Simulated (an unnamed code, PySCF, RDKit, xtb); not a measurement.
# Si2HO: from the formula to a structure, part 2 of 2

Task: start from the formula Si2HO (odd number of electrons), draw up candidate structures, narrow them down in stages, and characterise the one that lies lowest at 298.15 K.

xtb, the unnamed code and PySCF; isolated molecules. Earlier steps stand in the parts before.

## Step 13: Frequencies after a tight-binding relaxation (GFN2-xTB)

start.xyz

```xyz
4
c629
O      0.570639     1.118189    -0.318099
Si    -0.417621     1.031440    -1.645317
Si    -0.134780    -0.470719     0.151094
H      1.122752    -1.325858     0.150963
```

Command:

```bash
$ xtb start.xyz --gfn 2 --ohess tight --uhf 1
```

Standard output, cut to the lines that bear on the results:

```text
* xtb version 6.7.1
[...]
          :  # basis functions                  25          :
[...]
          :  # electrons                        15          :
[...]
          :  Hamiltonian                  GFN2-xTB          :
[...]
          :  net charge                          0          :
          :  unpaired electrons                  1          :
[...]
   *** convergence criteria satisfied after 15 iterations ***
[...]
   *** GEOMETRY OPTIMIZATION CONVERGED AFTER 10 ITERATIONS ***
[...]
   *** convergence criteria satisfied after 3 iterations ***
[...]
         ::                     SUMMARY                     ::
         :::::::::::::::::::::::::::::::::::::::::::::::::::::
         :: total energy              -7.977628687533 Eh    ::
         :: gradient norm              0.000038072542 Eh/a0 ::
         :: HOMO-LUMO gap              0.853063185248 eV    ::
         ::.................................................::
         :: SCC energy                -8.009591945049 Eh    ::
         :: -> isotropic ES            0.044481389147 Eh    ::
         :: -> anisotropic ES         -0.009365808395 Eh    ::
         :: -> anisotropic XC         -0.009738825597 Eh    ::
         :: -> dispersion             -0.002629620200 Eh    ::
         :: repulsion energy           0.031963257516 Eh    ::
         :: add. restraining           0.000000000000 Eh    ::
         :: total charge              -0.000000000000 e     ::
         :::::::::::::::::::::::::::::::::::::::::::::::::::::
[...]
         8        1.0000           -0.2562773              -6.9737 (HOMO)
         9                         -0.2249280              -6.1206 (LUMO)
[...]
     #   Z          covCN         q      C6AA      α(0)
Molecule has no symmetry elements
It seems to be the C1 point group
     1   8 O        1.521    -0.564    24.419     6.665
     2  14 Si       1.720     0.356   186.666    29.041
     3  14 Si       2.614     0.328   182.979    29.697
     4   1 H        0.912    -0.121     6.373     3.949
[...]
          | TOTAL ENERGY               -7.977628687531 Eh   |
          | TOTAL ENTHALPY             -7.962101133085 Eh   |
          | TOTAL FREE ENERGY          -7.994008272322 Eh   |
          | GRADIENT NORM               0.000038182657 Eh/α |
[...]
```

## Step 14: Electronic excitations (TD-B3LYP/def2-SVPD)

job.py

```python
from pyscf import gto, dft, tdscf

system = gto.Mole()
system.atom = '''
O        0.570639       1.118189      -0.318099
Si      -0.417621       1.031440      -1.645317
Si      -0.134780      -0.470719       0.151094
H        1.122752      -1.325858       0.150963
'''
system.spin = 1
system.basis = 'def2-svpd'
system.verbose = 3
system.max_memory = 1860
system.build()

myscf = dft.UKS(system)
myscf.xc = 'b3lyp'
myscf = myscf.density_fit(auxbasis='def2-universal-jkfit')
myscf.max_cycle = 100
myscf.grids.level = 2
myscf.kernel()
if not myscf.converged:
    myscf = myscf.newton().run(myscf.mo_coeff, myscf.mo_occ)

e_final = myscf.e_tot
print('E(%s) = %.9f' % ('B3LYP', e_final))

td = tdscf.TDA(myscf)
td.nstates = 5
td.kernel()
td.analyze()
roots = td.e * 27.211386
osc = td.oscillator_strength()
print('state   eV      nm      f')
for i, (w, f) in enumerate(zip(roots, osc), 1):
    print('%3d %9.4f %8.1f %9.5f' % (i, w, 1239.842 / w, f))
```

Command:

```bash
$ OMP_NUM_THREADS=1 python job.py
```

Standard output:

```text
WARN: HOMO -0.169927850930224 >= LUMO -0.169927850930224

converged SCF energy = -654.566302194259  <S^2> = 0.76337861  2S+1 = 2.0133342
E(B3LYP) = -654.566302194
Excitation energies (eV)
[1.38154906 1.90203939 2.32538549 2.85132376 3.34458873]

** Excitation energies and oscillator strengths **
state   eV      nm      f
  1    1.3815    897.4   0.00029
  2    1.9020    651.8   0.01623
  3    2.3254    533.2   0.00054
  4    2.8513    434.8   0.00048
  5    3.3446    370.7   0.09990
```

The roots found:

| excited state | energy (eV) | strength |
| --- | --- | --- |
| 1 | 1.382 | 0.0003 |
| 2 | 1.902 | 0.0162 |
| 3 | 2.325 | 0.0005 |
| 4 | 2.851 | 0.0005 |
| 5 | 3.345 | 0.0999 |

## Step 15: The cation at the same geometry (PBE0/def2-TZVPD)

input.yaml

```yaml
crystal:
  periodic: [false, false, false]
  atoms:
    - {symbol: O, position_ang: [0.570639, 1.118189, -0.318099]}
    - {symbol: Si, position_ang: [-0.417621, 1.031440, -1.645317]}
    - {symbol: Si, position_ang: [-0.134780, -0.470719, 0.151094]}
    - {symbol: H, position_ang: [1.122752, -1.325858, 0.150963]}
basis:
  gaussian: {orbitals: def2-TZVPD}
total_charge: 1
hamiltonian: {xc: {name: PBE0}}
```

Command:

```bash
$ dft run input.yaml --threads 1 --pin off --max-ram 2610MiB --events-out events.jsonl --progress --plain --runs-dir runs
```

Standard output:

```text
Warning: RAYON_NUM_THREADS=1 ignored (pool sized by the plan → 1); use --threads N
[... 2 set-up lines as earlier in the session ...]
  parameter a = 0.25
  parameter kappa = 0.804
  parameter beta = 0.06672455060314922
  exchange = (1 - a)*pbe_x(kappa = kappa, mu = beta*pi^2/3) + a*exact_x
  correlation = pbe_c(beta = beta)
827 factors; their error is unknown
mean field evaluation 1: about -17781.0656 eV, gradient 1.1e2 eV
mean field evaluation 2: about -17602.6138 eV, gradient 2.1e2 eV
mean field evaluation 4: about -17801.3603 eV, gradient 1.2e1 eV
mean field evaluation 8: about -17801.7516 eV, gradient 6.0e-2 eV
mean field evaluation 16: about -17801.7691 eV, gradient 3.5e-5 eV
mean field -17801.76910214 eV, -654.2029480311 hartree, gradient 3.5e-5 eV, S^2 0.000000; 0 other end points of the search recorded, 0 dependent functions left out
reference -17801.76913202 eV, -654.2029491292 hartree; 18, 18 occupied and 117, 117 virtual orbitals, 827 factors
Total energy: -17801.76913202 eV, -654.2029491292 hartree
```

Run time: 3.3 s. Hardware: 1 thread of Intel Xeon Platinum 8259CL at 2.50GHz (Skylake/Cascade Lake), shared host.

Difference from the parent: 7.93 eV. Only this spin of the product was run; a higher spin can lie lower.

## Step 16: The anion at the same geometry (PBE0/def2-TZVPD)

input.yaml: that of step 15 with these lines changed.

```diff
@@ -9,3 +9,4 @@
   gaussian: {orbitals: def2-TZVPD}
-total_charge: 1
 hamiltonian: {xc: {name: PBE0}}
+total_charge: -1
+scf: {lower_state_search: "off"}
```

Command:

```bash
$ dft run input.yaml --threads 1 --pin off --max-ram 2610MiB --events-out events.jsonl --progress --plain --runs-dir runs
```

Standard output, cut to the lines that bear on the results:

```text
Warning: RAYON_NUM_THREADS=1 ignored (pool sized by the plan → 1); use --threads N
[... 2 set-up lines as earlier in the session ...]
[...]
827 factors; their error is unknown
[...]
mean field -17810.96795570 eV, -654.5409996642 hartree, gradient 4.8e-6 eV, S^2 0.000000; 0 other end points of the search recorded, 0 dependent functions left out
reference -17810.96798481 eV, -654.5410007339 hartree; 19, 19 occupied and 116, 116 virtual orbitals, 827 factors
Total energy: -17810.96798481 eV, -654.5410007339 hartree
Checks for a lower state left out: stability, starts, cluster_reference, orbital_swaps, neighbouring_geometries, increment
```

It took 2.2 s on 1 thread of Intel Xeon Platinum 8259CL at 2.50GHz (Skylake/Cascade Lake), shared host.

Parent less the species with the added electron: 1.27 eV.

## Step 17: The quartet at the same geometry (PBE0/def2-TZVPD)

input.yaml

```yaml
crystal:
  periodic: [false, false, false]
  atoms:
    - symbol: O
      position_ang: [0.570639, 1.118189, -0.318099]
    - symbol: Si
      position_ang: [-0.417621, 1.031440, -1.645317]
    - symbol: Si
      position_ang: [-0.134780, -0.470719, 0.151094]
    - symbol: H
      position_ang: [1.122752, -1.325858, 0.150963]
basis:
  gaussian:
    orbitals: def2-TZVPD
magnetization:
  spin_polarized: true
  initial_magnetization: 3
hamiltonian:
  xc: pbe0
```

Command:

```bash
$ dft run input.yaml --threads 1 --pin off --max-ram 2610MiB --events-out events.jsonl --progress --plain --runs-dir runs
```

Standard output, cut to the lines that bear on the results:

```text
Warning: RAYON_NUM_THREADS=1 ignored (pool sized by the plan → 1); use --threads N
[... 7 set-up lines as earlier in the session ...]
827 factors; their error is unknown
mean field evaluation 1: about -17801.2992 eV, gradient 4.1e1 eV
mean field evaluation 2: about -17723.4808 eV, gradient 1.2e2 eV
mean field evaluation 4: about -17807.4647 eV, gradient 5.5e0 eV
mean field evaluation 8: about -17807.6843 eV, gradient 2.0e-1 eV
mean field evaluation 16: about -17807.7032 eV, gradient 1.1e-3 eV
mean field -17807.70315088 eV, -654.4210203003 hartree, gradient 3.4e-5 eV, S^2 3.763721; 2 other end points of the search recorded, 0 dependent functions left out
reference -17807.70318207 eV, -654.4210214465 hartree; 20, 17 occupied and 115, 118 virtual orbitals, 827 factors
Total energy: -17807.70318207 eV, -654.4210214465 hartree
```

Wall time 8.1 s (1 thread of Intel Xeon Platinum 8259CL at 2.50GHz (Skylake/Cascade Lake), shared host).

It lies 2.00 eV above the doublet.

## Step 18: Stability of the SCF solution (PBE0/def2-SVP)

job.py

```python
from pyscf import gto, dft

mol = gto.M(
    atom='''
O      0.570639     1.118189    -0.318099
Si    -0.417621     1.031440    -1.645317
Si    -0.134780    -0.470719     0.151094
H      1.122752    -1.325858     0.150963
''',
    max_memory=1860,
    spin=1,
    basis='def2-svp',
    verbose=3,
)

mf = dft.UKS(mol)
mf.xc = 'pbe0'
mf = mf.density_fit(auxbasis='def2-universal-jkfit')
mf.grids.level = 3
mf.max_cycle = 100
mf.kernel()
if not mf.converged:
    mf = mf.newton().run(mf.mo_coeff, mf.mo_occ)

energy = mf.e_tot
print('Final energy', energy)
mo_i, mo_e, stable_i, stable_e = mf.stability(internal=True, external=True, return_status=True)
print('stable: internal', stable_i, 'external', stable_e)
```

Command:

```bash
$ OMP_NUM_THREADS=1 python job.py
```

Standard output:

```text
WARN: HOMO -0.170736069921142 >= LUMO -0.170736069921142

converged SCF energy = -654.192260632383  <S^2> = 0.7666192  2S+1 = 2.0165507
Final energy -654.1922606323831
<class 'pyscf.df.df_jk.DFUKS'> wavefunction is stable in the internal stability analysis
<class 'pyscf.df.df_jk.DFUKS'> wavefunction is stable in the real -> complex stability analysis
<class 'pyscf.df.df_jk.DFUKS'> wavefunction has an UHF/UKS -> GHF/GKS instability
stable: internal True external False
```

The stability test raises a flag; for an open shell a flag towards a general spinor solution can be the free rotation of the spin.

## Step 19: What came out

This closing draws on all 2 parts.

| quantity | value |
| --- | --- |
| lowest structure found | [O]1[Si][SiH]1 ‡, doublet, C1 |
| next finalist | [Si]O[SiH], doublet, 0.9 kcal/mol higher in G |
| share at equilibrium, among the finalists | 83.1 % |
| funnel | 20 starts, 5 minima at GFN2-xTB, 4 screening runs, 3 relaxed, 3 ranked |
| harmonic wavenumbers, lowest and highest (PBE0-D3(BJ)/def2-SVP) | 314 and 2071 cm⁻¹ |
| rotational constants, same geometry | 0.787, 0.2017, 0.1657 cm⁻¹ |
| dipole moment (PBE0/def2-TZVPD) | 1.34 D |
| HOMO energy (highest over α and β) (PBE0/def2-TZVPD) | -5.86 eV |
| LUMO energy (lowest over α and β) (PBE0/def2-TZVPD) | -2.98 eV |
| lowest excitation (TD-B3LYP/def2-SVPD) | 1.38 eV (f = 0.000) |
| strongest of the states computed, same level | 3.34 eV (f = 0.100) |
| vertical ionisation energy (to the singlet cation) | 7.93 eV |
| vertical electron affinity | 1.27 eV |
| vertical quartet less doublet | +2.00 eV |

**Reading.** The lowest structure found is `[O]1[Si][SiH]1` ‡. Its margin of 0.9 kcal/mol is inside the likely error of CCSD(T)/def2-TZVP with harmonic terms (about 2 kcal/mol), so the order of the first two is not settled. r2SCAN-D4/def2-SVP, PBE0-D3(BJ)/def2-SVP and MP2/def2-TZVP already put its bonding pattern lowest among the structures in one piece; GFN2-xTB favours the doublet O=[Si]=[SiH]; HF/STO-3G and HF/def2-TZVP favour the doublet [Si]O[SiH]. A large T1 diagnostic among the finalists warns that one reference determinant may not suffice. It concerns: the finalist [Si]O[SiH] (doublet). The stability test raises a flag; for an open shell a flag towards a general spinor solution can be the free rotation of the spin. Lowest found is not proven lowest: the search is finite, and each finalist counts with one conformer.

‡ marks the bonded skeleton alone, with all bonds drawn single: no Lewis structure was assigned that passes a check against the bond lengths.
